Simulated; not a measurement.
# CH6Si: molecular dynamics, part 2 of 2

The plan is to follow the molecule's vibrations and see whether its bonds hold. The start is relaxed first. Runs: 100 steps of 1 fs at constant energy, with velocities drawn for 500 K; 40 steps of 4 fs under a Langevin thermostat at 1000 K; 40 steps of 3 fs under a Langevin thermostat at 300 K. SMILES of the start: C[SiH3].

RKS BHLYP-D4/STO-3G.

## Step 6: Frames from the trajectory

Extended XYZ, with forces in eV/Å:

```xyz
8
time_fs=12.0 T=346 dE=0.1261
Si   -0.004    0.007    0.002    0.719   -0.116   -0.438
H     0.243   -0.166    1.398    0.014    0.037    0.092
H     1.255    0.184   -0.671   -0.096   -0.181    0.137
H    -0.689    1.240   -0.202   -0.474   -0.053    0.005
C    -0.866   -1.530   -0.630   -2.520    1.947    0.418
H    -1.633   -1.806    0.108    0.288    0.015   -0.342
H    -1.409   -1.394   -1.584    0.681   -0.073    0.502
H    -0.208   -2.338   -0.694    1.389   -1.576   -0.374
8
time_fs=25.0 T=224 dE=0.2251
Si    0.005    0.007   -0.003    0.113   -0.360    0.283
H     0.120   -0.074    1.423    0.099    0.107   -0.019
H     1.369    0.024   -0.557   -1.067    0.351    0.172
H    -0.847    1.130   -0.308    0.602    0.069   -0.105
C    -0.890   -1.514   -0.607    2.878   -1.459   -0.913
H    -1.538   -1.992    0.108   -0.303   -0.036    0.317
H    -1.427   -1.293   -1.503   -0.805    0.200   -0.593
H    -0.104   -2.275   -0.941   -1.516    1.130    0.858
8
time_fs=38.0 T=121 dE=0.3068
Si   -0.005   -0.007    0.013    1.973    1.794   -1.700
H     0.098    0.104    1.442   -0.116   -0.282   -0.161
H     1.348    0.165   -0.604   -1.188   -0.649    0.929
H    -0.620    1.205   -0.517   -0.268   -0.676    0.545
C    -0.861   -1.523   -0.632   -2.868    1.483    0.957
H    -1.435   -1.953    0.206    0.248   -0.053   -0.627
H    -1.607   -1.238   -1.410    0.780   -0.290    0.724
H    -0.253   -2.272   -1.035    1.437   -1.327   -0.667
8
time_fs=50.0 T=186 dE=0.2498
Si    0.009    0.015   -0.004    0.168   -0.764    0.351
H    -0.017   -0.003    1.435    0.050    0.113   -0.156
H     1.449   -0.096   -0.384   -1.559    0.610    0.038
H    -0.782    1.165   -0.420    0.900   -0.263   -0.080
C    -0.889   -1.530   -0.618    0.935    0.187    0.073
H    -1.376   -2.111    0.152   -0.020    0.074    0.471
H    -1.652   -1.282   -1.337   -0.138    0.054   -0.495
H    -0.149   -2.187   -1.078   -0.336   -0.012   -0.202
8
time_fs=62.0 T=177 dE=0.2619
Si   -0.005    0.001    0.002    1.731    1.237   -0.723
H    -0.077   -0.004    1.437    0.121    0.160   -0.168
H     1.417    0.073   -0.458   -1.354   -0.541    0.713
H    -0.482    1.277   -0.525   -0.371   -0.811    0.381
C    -0.881   -1.521   -0.614    1.989   -0.941   -1.160
H    -1.268   -2.082    0.219   -0.313   -0.319    0.216
H    -1.665   -1.302   -1.305   -0.891    0.276   -0.330
H    -0.178   -2.193   -1.192   -0.911    0.940    1.071
8
time_fs=75.0 T=155 dE=0.2818
Si   -0.002    0.003    0.004    1.193    0.620   -0.356
H    -0.052    0.151    1.445   -0.161   -0.246   -0.444
H     1.452   -0.141   -0.338   -1.612    0.580    0.183
H    -0.686    1.178   -0.565    0.881   -0.700    0.275
C    -0.863   -1.518   -0.633   -2.942    0.744    1.466
H    -1.232   -2.109    0.231    0.265    0.277   -0.753
H    -1.773   -1.257   -1.237    1.197   -0.288    0.675
H    -0.257   -2.149   -1.211    1.180   -0.986   -1.045
8
time_fs=88.0 T=154 dE=0.2823
Si    0.007    0.004    0.004    0.280    0.801   -0.119
H    -0.189    0.121    1.444    0.273    0.136   -0.673
H     1.451    0.013   -0.353   -1.311   -0.295    0.519
H    -0.547    1.187   -0.689    0.293   -0.918    0.695
C    -0.894   -1.529   -0.609    3.057   -0.168   -1.121
H    -1.208   -2.256    0.104   -0.040   -0.387    1.056
H    -1.752   -1.235   -1.147   -1.217    0.322   -1.040
H    -0.175   -2.048   -1.305   -1.336    0.509    0.684
8
time_fs=100.0 T=266 dE=0.1879
Si   -0.003    0.000    0.003    1.452    1.427   -0.240
H    -0.187    0.214    1.437   -0.116   -0.367   -0.758
H     1.466   -0.097   -0.212   -1.381    0.046    0.129
H    -0.479    1.226   -0.664    0.325   -0.975    0.387
C    -0.868   -1.522   -0.632   -0.996    0.130    0.505
H    -1.027   -2.152    0.247   -0.178   -0.247   -0.495
H    -1.849   -1.280   -1.069    0.320   -0.034    0.461
H    -0.361   -2.099   -1.393    0.573    0.018    0.011
```

On run 1: The temperature starts at 500 K and averages 222 K in the second half, where it ranges from 81 to 332 K. About half is expected from a start at a minimum: kinetic energy passes into potential energy until both shares match. The total energy strays from its start by at most 1.91 meV/atom, 8.2 % of the mean kinetic energy, which is poor: the step of 1 fs is too long for the fastest motion. No bond forms or breaks.

## Step 7: Run 2

40 steps of 4 fs under a Langevin thermostat at 1000 K, from the relaxed start.

Contents of input.yaml:

```yaml
crystal:
  periodic: [false, false, false]
  atoms:
    - { symbol: Si, position_ang: [0.001653, 0.002413, 0.001271] }
    - { symbol: H, position_ang: [0.377073, -0.169398, 1.371935] }
    - { symbol: H, position_ang: [1.181766, 0.241662, -0.77285] }
    - { symbol: H, position_ang: [-0.855859, 1.144016, -0.101649] }
    - { symbol: C, position_ang: [-0.876136, -1.518042, -0.619456] }
    - { symbol: H, position_ang: [-1.766739, -1.727449, -0.030804] }
    - { symbol: H, position_ang: [-1.186527, -1.399196, -1.655344] }
    - { symbol: H, position_ang: [-0.233132, -2.394005, -0.566803] }
basis:
  gaussian: { orbitals: STO-3G }
hamiltonian:
  xc: { name: BHLYP }
  dispersion: d4
md:
  timestep: 4.0
  n_steps: 40
  ensemble: nvt_langevin
  temperature: 1000.0
  initial_velocities: maxwell_boltzmann
  seed: 378328
  friction: 0.05
```

Command:

```sh
> dft run input.yaml --threads 1 --pin off --max-ram 2048MiB --backend cpu --events-out ev --progress --plain --runs-dir out
```

Standard output (excerpt; [...] marks lines left out):

```text
Warning: RAYON_NUM_THREADS=1 ignored (pool sized by the plan → 1); use --threads N
[...]
Functional definition: BHLYP
[...]
271 factors; integrals over basis functions are off by at most 7.2e-6 eV
[...]
mean field -8907.91529670 eV, -327.3598491520 hartree, gradient 1.0e-5 eV, S^2 0.000000; 0 other end points of the search recorded, 0 dependent functions left out
[...]
reference -8907.91540199 eV, -327.3598530211 hartree; 13, 13 occupied and 7, 7 virtual orbitals, 271 factors
md step     0: t =     0.00 fs  T =   875.0 K  F+E_penalty+E_count = -8908.03371931 eV  E_kin = 0.904820 eV  (17 SCF iters)
[...]
md step    10: t =    40.00 fs  T = 446865.3 K  F+E_penalty+E_count = -8850.27723005 eV  E_kin = 462.094431 eV  (359 SCF iters, 117 dispersion substeps)
[...]
md step    20: t =    80.00 fs  T =  8900.2 K  F+E_penalty+E_count = -8851.29330956 eV  E_kin = 9.203569 eV  (582 SCF iters, 117 dispersion substeps)
[...]
md step    40: t =   160.00 fs  T =  1141.9 K  F+E_penalty+E_count = -8851.27308580 eV  E_kin = 1.180853 eV  (1049 SCF iters)
Total energy: -8851.27346902 eV, -325.2783003777 hartree
Atom 0 at     1.775629    -1.921760    -1.298635 Å, force    -0.004910     0.000138     0.003810 eV/Å
Atom 1 at     5.544796     0.594648    31.888708 Å, force     0.000148    -0.001140    -0.002075 eV/Å
Atom 2 at    42.613604    23.278639   -17.865682 Å, force    -0.000141    -0.000187    -0.000096 eV/Å
Atom 3 at   -36.468350     7.621930     7.230446 Å, force     0.003540    -0.000869    -0.000211 eV/Å
Atom 4 at    -6.731693     5.224458     8.155013 Å, force    -0.000293    -0.000676    -0.000579 eV/Å
Atom 5 at   -10.103930     1.087853     5.089143 Å, force     0.003035    -0.000290    -0.002278 eV/Å
Atom 6 at    12.173057   -58.013813  -109.363643 Å, force     0.000047     0.000141     0.000167 eV/Å
Atom 7 at    11.377360   -19.176061     3.489593 Å, force    -0.001426     0.002884     0.001263 eV/Å
Dipole moment:    -0.460064     1.552701     2.926975 e Å
```

Run time: 2.2 min. Hardware: 1 thread of Arm Neoverse V2, shared host; peak memory 0.079 GiB.

## Step 8: What the atoms did

One step in 3; energies are changes from step 0:

```csv
time (fs),T (K),potential energy change (meV/atom)
0.0,875,0.0
12.0,546492,6613.2
24.0,696056,5135.2
36.0,370499,7255.2
48.0,248925,7070.2
60.0,73236,7085.9
72.0,21758,7091.0
84.0,6372,7093.0
96.0,2762,7093.8
108.0,1309,7094.2
120.0,1311,7094.6
132.0,796,7094.8
144.0,934,7094.9
156.0,769,7095.0
160.0,1142,7095.1
```

time (fs), T (K) and a bar:
```
      0.0        875 
      8.0      19894 #
     12.0     546492 ################
     20.0    1032810 ##############################
     28.0     511009 ###############
     36.0     370499 ###########
     40.0     446865 #############
     48.0     248925 #######
     56.0     111585 ###
     64.0      46813 #
     68.0      29597 #
     76.0      13631 
     84.0       6372 
     92.0       3683 
     96.0       2762 
    104.0       2116 
    112.0       1081 
    120.0       1311 
    124.0       1137 
    132.0        796 
    140.0        841 
    148.0        959 
    152.0       1248 
    160.0       1142
```

Bonds that form or break, judged by distance (formed within 1.15 times the sum of covalent radii and held on average over 12 fs, broken when stretched by half; pairs already stretched at the start don't count as bonds):

```
time (fs)    bond   event
      8.0  Si1–H4  breaks
     12.0   C5–H6  breaks
     12.0   C5–H8  breaks
     16.0   C5–H7  breaks
     20.0  Si1–C5  breaks
     24.0  Si1–H2  breaks
     40.0  Si1–H3  breaks
```

Reading of run 2. The run blows up, reaching 1449479 K, so it describes no real motion.

## Step 9: Run 3

40 steps of 3 fs under a Langevin thermostat at 300 K, from the relaxed start.

input.yaml, as its differences from that of step 7:

```diff
@@ -17,8 +17,8 @@
 md:
-  timestep: 4.0
+  timestep: 3.0
   n_steps: 40
   ensemble: nvt_langevin
-  temperature: 1000.0
+  temperature: 300.0
   initial_velocities: maxwell_boltzmann
-  seed: 378328
-  friction: 0.05
+  seed: 337586
+  friction: 0.01
```

Command:

```sh
> dft run input.yaml --threads 1 --pin off --max-ram 2048MiB --backend cpu --events-out ev --progress --plain --runs-dir out
```

Standard output (excerpt; [...] marks lines left out):

```text
Warning: RAYON_NUM_THREADS=1 ignored (pool sized by the plan → 1); use --threads N
[...]
[... 1 set-up line as earlier in the session ...]
[...]
271 factors; integrals over basis functions are off by at most 7.2e-6 eV
[...]
mean field -8907.91529670 eV, -327.3598491520 hartree, gradient 1.0e-5 eV, S^2 0.000000; 0 other end points of the search recorded, 0 dependent functions left out
[...]
reference -8907.91540199 eV, -327.3598530211 hartree; 13, 13 occupied and 7, 7 virtual orbitals, 271 factors
md step     0: t =     0.00 fs  T =   262.5 K  F+E_penalty+E_count = -8908.03371931 eV  E_kin = 0.271446 eV  (17 SCF iters)
[...]
md step    10: t =    30.00 fs  T = 131483.5 K  F+E_penalty+E_count = -8889.22713980 eV  E_kin = 135.964425 eV  (38 SCF iters, 83 dispersion substeps)
[...]
md step    20: t =    60.00 fs  T = 513320.6 K  F+E_penalty+E_count = -8873.79276224 eV  E_kin = 530.814585 eV  (76 SCF iters, 115 dispersion substeps)
[...]
md step    40: t =   120.00 fs  T = 157510.8 K  F+E_penalty+E_count = -8873.41489083 eV  E_kin = 162.878741 eV  (460 SCF iters, 73 dispersion substeps)
Total energy: -8873.41515290 eV, -326.0919922522 hartree
Atom 0 at    -0.760528     0.920425    -0.366163 Å, force    -2.116694     0.309595     2.854104 eV/Å
Atom 1 at    -0.290092     1.579448     0.899409 Å, force     0.012021    -0.510688    -1.682034 eV/Å
Atom 2 at    -0.029619     0.804986    -1.542730 Å, force     0.951815     0.357449    -1.011715 eV/Å
Atom 3 at    -2.196720     1.225748    -0.539728 Å, force     1.151636    -0.158950    -0.157601 eV/Å
Atom 4 at    -5.518732    19.721566     1.126322 Å, force     0.000006    -0.000023    -0.000002 eV/Å
Atom 5 at    -9.721175   -18.049664    19.686804 Å, force     0.001250     0.002552    -0.002752 eV/Å
Atom 6 at    25.202088  -171.082039   -45.878989 Å, force     0.000072     0.000214     0.000163 eV/Å
Atom 7 at    56.318646   -90.876257    18.484550 Å, force    -0.000109    -0.000150    -0.000163 eV/Å
Dipole moment:    -5.212080    20.703238     0.211821 e Å
```

Wall time 67 s (1 thread of Arm Neoverse V2, shared host); peak memory 0.078 GiB.

## Step 10: Frames and traces

The trajectory, every 3 steps (energies from step 0):

```csv
time (fs),T (K),potential energy change (meV/atom)
0.0,262,0.0
9.0,202,32.7
18.0,843,69.0
27.0,141345,2166.4
36.0,129371,3121.8
45.0,692717,4086.1
54.0,580049,4300.8
63.0,484815,4299.1
72.0,406738,4324.1
81.0,337385,4298.5
90.0,281272,4316.8
99.0,235018,4317.5
108.0,199068,4315.7
117.0,167171,4318.6
120.0,157511,4327.4
```

time (fs), T (K) and a bar:
```
      0.0        262 
      6.0         53 
      9.0        202 
     15.0        249 
     21.0      32623 #
     27.0     141345 ######
     30.0     131483 ######
     36.0     129371 ######
     42.0     246099 ###########
     48.0     653589 ##############################
     51.0     615379 ############################
     57.0     547316 #########################
     63.0     484815 ######################
     69.0     431063 ####################
     72.0     406738 ###################
     78.0     360591 #################
     84.0     316799 ###############
     90.0     281272 #############
     93.0     265204 ############
     99.0     235018 ###########
    105.0     209169 ##########
    111.0     188545 #########
    114.0     176750 ########
    120.0     157511 #######
```

Bonds that form or break, judged by distance (formed within 1.15 times the sum of covalent radii and held on average over 12 fs, broken when stretched by half; pairs already stretched at the start don't count as bonds):

```csv
time (fs),bond,event
24.0,C5–H8,breaks
27.0,C5–H7,breaks
36.0,C5–H6,breaks
45.0,Si1–C5,breaks
```

On run 3: The run blows up, reaching 692717 K, so it describes no real motion.

## Step 11: What came out

What follows sums up all 2 parts.

| quantity | value |
| --- | --- |
| relaxation of the start | 8 moves, 0.137 eV lower |
| run 1: length | 100 steps of 1 fs |
| run 1: temperature, first and last step | 500 and 266 K |
| run 1: temperature, second half | mean 222 K, from 81 to 332 K |
| run 1: potential energy, second half | +28 meV/atom from this run's first step |
| run 1: largest change of the total energy | 1.91 meV/atom |
| run 1: bonds formed or broken | 0 |
| run 2: length | 40 steps of 4 fs |
| run 2: temperature, first and last step | 875 and 1142 K |
| run 2: temperature, second half | mean 2143 K, from 667 to 8900 K |
| run 2: potential energy, second half | +7094 meV/atom from this run's first step |
| run 2: bonds formed or broken | 7 |
| run 3: length | 40 steps of 3 fs |
| run 3: temperature, first and last step | 262 and 157511 K |
| run 3: temperature, second half | mean 301998 K, from 157511 to 513321 K |
| run 3: potential energy, second half | +4312 meV/atom from this run's first step |
| run 3: bonds formed or broken | 4 |

In words: Mean temperatures of the second halves: 222 K, none that means anything (unstable run), none that means anything (unstable run). Bonds changed in run 2 (an artefact of the unstable or too long step), run 3 (an artefact of the unstable or too long step). 120 fs on 8 atoms is far too short and small for converged averages. The nuclei move classically, without zero-point motion, which matters most for hydrogen. In so small a basis the energies are only a sketch.
